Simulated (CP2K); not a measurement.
**C2H3F2 (SMILES F[CH]CF): IPEA1-xTB**

Aim: the energy change on altering one bond length of C2H3F2 at IPEA1-xTB, from 2 runs. 

Program for the calculation: CP2K 2026.2.

1 further run of the same task is left out (set aside as unsound or not needed).

## 1. The system as given

The species is C2H3F2 (7 atoms), meant as a doublet with charge 0. SMILES: `F[CH]CF`. The shape is that of a GFN2-xTB optimisation. This is one conformer, not always the lowest.

Bond lengths: F1–C2 1.340 Å, C2–C3 1.473 Å, C3–F4 1.371 Å, C2–H5 1.074 Å, C3–H6 1.107 Å, C3–H7 1.098 Å. Angles: F1–C2–C3 117.1°, C2–C3–F4 110.2°, F1–C2–H5 115.3°, C3–C2–H5 125.1°, C2–C3–H6 113.2°, C2–C3–H7 110.9°, F4–C3–H6 105.7°, F4–C3–H7 107.8°, H6–C3–H7 108.7°.

## 2. Energy and forces at IPEA1-xTB

Input file run.inp:

```
&GLOBAL
 PROJECT_NAME run
 RUN_TYPE ENERGY_FORCE
 PRINT_LEVEL MEDIUM
&END GLOBAL

&FORCE_EVAL
 METHOD Quickstep
 &DFT
  MULTIPLICITY 2
  SPIN_POLARIZED T
  # Quickstep
  &QS
   METHOD XTB
   EPS_DEFAULT 1.0E-10
   &XTB
    GFN_TYPE TBLITE
    &TBLITE
     METHOD IPEA1
    &END TBLITE
    CHECK_ATOMIC_CHARGES F
   &END XTB
  &END QS
  &POISSON
   PERIODIC NONE
   POISSON_SOLVER ANALYTIC
  &END POISSON
  &SCF
   SCF_GUESS ATOMIC
   EPS_SCF 1.0E-06
   MAX_SCF 150
   ADDED_MOS 4
   &DIAGONALIZATION
    ALGORITHM STANDARD
   &END DIAGONALIZATION
   &MIXING
    METHOD DIRECT_P_MIXING
    ALPHA 0.4
   &END MIXING
  &END SCF
  # extra output
  &PRINT
   &MOMENTS
    PERIODIC F
    REFERENCE COM
    MAX_MOMENT 1
   &END MOMENTS
   &MO ON
    ENERGIES T
    OCCUPATION_NUMBERS T
    NDIGITS 6
    &EACH
     QS_SCF 0
    &END EACH
    ADD_LAST NUMERIC
   &END MO
   &HIRSHFELD OFF
   &END HIRSHFELD
  &END PRINT
 &END DFT
 # atoms, cell and kinds
 &SUBSYS
  # box in angstrom
  &CELL
   ABC 13 12.9 12.1
   PERIODIC NONE
  &END CELL
  &COORD
   F      5.744205     7.887930     5.004090
   C      5.896255     6.700720     5.606190
   C      7.242565     6.368470     6.103550
   F      7.369085     5.012070     6.260290
   H      4.986005     6.226580     5.922380
   H      7.460825     6.806740     7.095910
   H      8.013995     6.698580     5.395380
  &END COORD
 &END SUBSYS
 # extra output
 &PRINT
  &FORCES ON
  &END FORCES
 &END PRINT
&END FORCE_EVAL
```

The run is started by

```sh
$ OMP_NUM_THREADS=1 cp2k.psmp -i run.inp > run.out 2>&1
```

Output:

```text
CP2K| version string:                                       CP2K version 2026.2
[...]
 GLOBAL| Method name                                                        CP2K
[...]
 GLOBAL| Run type                                                   ENERGY_FORCE
[...]
                             - Atoms:                                          7
[...]
                             - Spherical basis functions:                     26
[...]
 Number of electrons:                                                         13
[...]
  *** SCF run converged in    13 steps ***
[...]
  Fermi energy:                                                -0.33469326658860
[...]
 TB_DIPOLE| Moment [Debye]          0.09208384       0.54065647       0.58063128
 TB_DIPOLE| Derivative [a.u.]       0.00000000       0.00000000       0.00000000
[...]
 ENERGY| Total FORCE_EVAL ( QS ) energy [hartree]            -17.232107799717991
 FORCES| Atomic forces [hartree/bohr]
 FORCES|   Atom     x               y               z               |f|
 FORCES|      1  2.74308793E-03 -2.63607803E-03  2.97027997E-03   4.82659319E-03
 FORCES|      2 -3.12564339E-03 -4.17507651E-03 -1.67339276E-03   5.47733090E-03
 FORCES|      3  6.43974750E-03  8.60639074E-03  7.14183017E-04   1.07726676E-02
 FORCES|      4 -2.92598163E-03 -2.80917217E-03 -1.60816510E-03   4.36337161E-03
 FORCES|      5 -1.64121379E-04  1.22564844E-03  4.96865022E-04   1.33267580E-03
 FORCES|      6 -1.13590169E-03  4.82611573E-04 -4.51174029E-03   4.67749794E-03
 FORCES|      7 -1.83118734E-03 -6.94324037E-04  3.61197013E-03   4.10872988E-03
 FORCES| Sum    -1.27502175E-16 -1.01047642E-16  8.67361738E-18
 FORCES| Total atomic force                                       1.62919190E-16
[...]
```

Run time: 1 s. Hardware: 1 thread of Intel Xeon 6975P-C (Granite Rapids), shared host; peak memory 0.19 GiB.

## 3. The distorted shape at the same level

Input file run.inp:

```
&GLOBAL
  PROJECT run
  RUN_TYPE ENERGY_FORCE
  PRINT_LEVEL MEDIUM
&END GLOBAL

&FORCE_EVAL
  METHOD QUICKSTEP
  &DFT
    MULTIPLICITY 2
    SPIN_POLARIZED T
    # Quickstep
    &QS
      METHOD XTB
      EPS_DEFAULT 1.0E-10
      &XTB
        GFN_TYPE TBLITE
        &TBLITE
          METHOD IPEA1
        &END TBLITE
        CHECK_ATOMIC_CHARGES F
      &END XTB
    &END QS
    &POISSON
      PERIODIC NONE
      POISSON_SOLVER ANALYTIC
    &END POISSON
    &SCF
      SCF_GUESS ATOMIC
      EPS_SCF 1.0E-06
      MAX_SCF 150
      ADDED_MOS 4
      &DIAGONALIZATION
        ALGORITHM STANDARD
      &END DIAGONALIZATION
      &MIXING
        METHOD DIRECT_P_MIXING
        ALPHA 0.4
      &END MIXING
    &END SCF
    # extra output
    &PRINT
      &MOMENTS
        PERIODIC F
        REFERENCE COM
        MAX_MOMENT 1
      &END MOMENTS
      &MO ON
        ENERGIES T
        OCCUPATION_NUMBERS T
        NDIGITS 6
        &EACH
          QS_SCF 0
        &END EACH
        ADD_LAST NUMERIC
      &END MO
      &HIRSHFELD OFF
      &END HIRSHFELD
    &END PRINT
  &END DFT
  &SUBSYS
    &CELL
      ABC 13.6 12.9 12.1
      PERIODIC NONE
    &END CELL
    &COORD
      F      6.317280     7.887930     5.004090
      C      6.469330     6.700720     5.606190
      C      7.815640     6.368470     6.103550
      F      7.942160     5.012070     6.260290
      H      5.012930     5.942095     6.112094
      H      8.033900     6.806740     7.095910
      H      8.587070     6.698580     5.395380
    &END COORD
  &END SUBSYS
  # extra output
  &PRINT
    &FORCES ON
    &END FORCES
  &END PRINT
&END FORCE_EVAL
```

The run is started by

```sh
$ OMP_NUM_THREADS=1 cp2k.psmp -i run.inp -o run.out
```

Output:

```text
CP2K| version string:                                       CP2K version 2026.2
[...]
 GLOBAL| Method name                                                        CP2K
[...]
 GLOBAL| Run type                                                   ENERGY_FORCE
[...]
                             - Atoms:                                          7
[...]
                             - Spherical basis functions:                     26
[...]
 Number of electrons:                                                         13
[...]
  *** SCF run converged in    14 steps ***
[...]
  Fermi energy:                                                -0.33746634863936
[...]
 TB_DIPOLE| Moment [Debye]          0.11382447       0.61121599       0.49468448
 TB_DIPOLE| Derivative [a.u.]       0.00000000       0.00000000       0.00000000
[...]
 ENERGY| Total FORCE_EVAL ( QS ) energy [hartree]            -17.098864652381753
 FORCES| Atomic forces [hartree/bohr]
 FORCES|   Atom     x               y               z               |f|
 FORCES|      1 -3.64412647E-03 -2.02250379E-02  1.71506179E-02   2.67670602E-02
 FORCES|      2 -8.04757129E-02 -3.94471774E-02  7.49828125E-03   8.99368912E-02
 FORCES|      3 -7.71441286E-03  3.21326513E-03  1.15111047E-02   1.42247239E-02
 FORCES|      4 -1.37737724E-03 -5.69158864E-04 -2.07670851E-03   2.55613539E-03
 FORCES|      5  9.94578456E-02  5.65995242E-02 -2.97911146E-02   1.18249227E-01
 FORCES|      6 -1.30712284E-03  1.00546986E-04 -4.94829757E-03   5.11901638E-03
 FORCES|      7 -4.93909333E-03  3.28037846E-04  6.56116850E-04   4.99326957E-03
 FORCES| Sum    -1.39645240E-16  9.71987248E-17 -1.14925430E-17
 FORCES| Total atomic force                                       1.70529949E-16
[...]
```

It took 0.99 s on 1 thread of Intel Xeon 6975P-C (Granite Rapids), shared host; peak memory 0.19 GiB.

## 4. Summary of results

At IPEA1-xTB:

| quantity | value |
| --- | --- |
| first shape: total energy | -17.23211 Eh |
| first shape: dipole moment (from atomic charges alone) | 0.80 D |
| first shape: HOMO energy (highest over α and β) | -9.57 eV |
| first shape: LUMO energy (lowest over α and β) | -8.65 eV |
| first shape: largest force on an atom | 0.554 eV/Å |
| distorted shape: total energy | -17.09886 Eh |
| distorted shape: dipole moment (from atomic charges alone) | 0.79 D |
| distorted shape: HOMO energy (highest over α and β) | -9.64 eV |
| distorted shape: LUMO energy (lowest over α and β) | -8.73 eV |
| distorted shape: largest force on an atom | 6.081 eV/Å |
| energy change with the C2–H5 bond stretched from 1.074 to 1.718 Å | 3.626 eV |

In words: With the C2–H5 bond stretched from 1.074 to 1.718 Å the energy rises by 3.63 eV (84 kcal/mol). The first shape isn't relaxed at this level, so the change isn't measured from a minimum. The largest force (first shape) is 0.55 eV/Å: the shape isn't a stationary point for this species at this level. The dipole (first shape) comes from point charges on the atoms alone, without atomic dipoles, so it is partial. The dipole (distorted shape) comes from point charges on the atoms alone, without atomic dipoles, so it is partial.
